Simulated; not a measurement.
A run for the program: R-CCSD(T)/aug-cc-pVDZ on hydrogen isocyanide (SMILES [C-]#[NH+]) with ghost functions.

Input:
```yaml
crystal:
  periodic: [false, false, false]
  atoms:
    - {symbol: C, position_ang: [-0.21658715, 0.39363787, -1.13054421]}
    - {symbol: N, position_ang: [-0.11584127, 0.33019047, 0.02627859]}
    - {symbol: H, position_ang: [-0.02787827, 0.27470161, 1.03611601]}
basis:
  gaussian:
    orbitals: aug-cc-pVDZ
    ghost_atoms:
      - {symbol: C, position_ang: [0.14902846, 0.16358149, 3.07874183]}
      - {symbol: N, position_ang: [0.24920382, 0.10131520, 4.23130921]}
      - {symbol: H, position_ang: [0.33563139, 0.04763784, 5.22473175]}
magnetization: {spin_polarized: false}
correlation: {method: ccsd_t, electrons: outside_noble_gas}
scf: {lower_state_search: off}
```

It printed:

```
Functional definition: HF
[...]
these checks for a lower state are left out or cut short: stability, starts, cluster_reference, orbital_swaps, neighbouring_geometries, increment
integrals: 0.14 GiB planned
894 factors; integrals over basis functions are off by at most 1.2e-3 eV
mean field: 0.17 GiB planned
mean field evaluation 1: about -2525.9892 eV, gradient 2.3e1 eV
mean field evaluation 2: about -2525.9909 eV, gradient 2.3e1 eV
mean field evaluation 4: about -2527.1424 eV, gradient 3.2e0 eV
mean field evaluation 8: about -2527.1699 eV, gradient 8.5e-5 eV
mean field -2527.16990939 eV, -92.8717811928 hartree, gradient 2.7e-6 eV, S^2 0.000000; 0 other end points of the search recorded, 0 dependent functions left out
2 core orbitals not correlated
reference -2527.16990939 eV, -92.8717811928 hartree; 5, 5 occupied and 103, 103 virtual orbitals, 894 factors
second order -7.69482799 eV of doubles, -0.00000000 eV of singles
coupled cluster: 0.43 GiB planned
cycle   1  -7.73447128 eV  change   -4.0e-2 eV  update   7.8e-2
cycle   2  -7.98788032 eV  change   -2.5e-1 eV  update   2.5e-2
cycle   3  -8.06311538 eV  change   -7.5e-2 eV  update   1.3e-2
cycle   4  -8.05884011 eV  change    4.3e-3 eV  update   3.0e-3
cycle   5  -8.06042081 eV  change   -1.6e-3 eV  update   1.1e-3
cycle   6  -8.06038489 eV  change    3.6e-5 eV  update   3.2e-4
cycle   7  -8.06027684 eV  change    1.1e-4 eV  update   9.6e-5
cycle   8  -8.06026009 eV  change    1.7e-5 eV  update   4.4e-5
cycle   9  -8.06024805 eV  change    1.2e-5 eV  update   1.5e-5
cycle  10  -8.06023788 eV  change    1.0e-5 eV  update   4.4e-6
perturbative correction -0.35478307 eV, -0.0130380373 hartree
Total energy: -2535.58493034 eV, -93.1810275087 hartree
Checks for a lower state left out: stability, starts, cluster_reference, orbital_swaps, neighbouring_geometries, increment
```

Self-consistency was reached.

Cost: about 4 core-seconds (a rough figure).
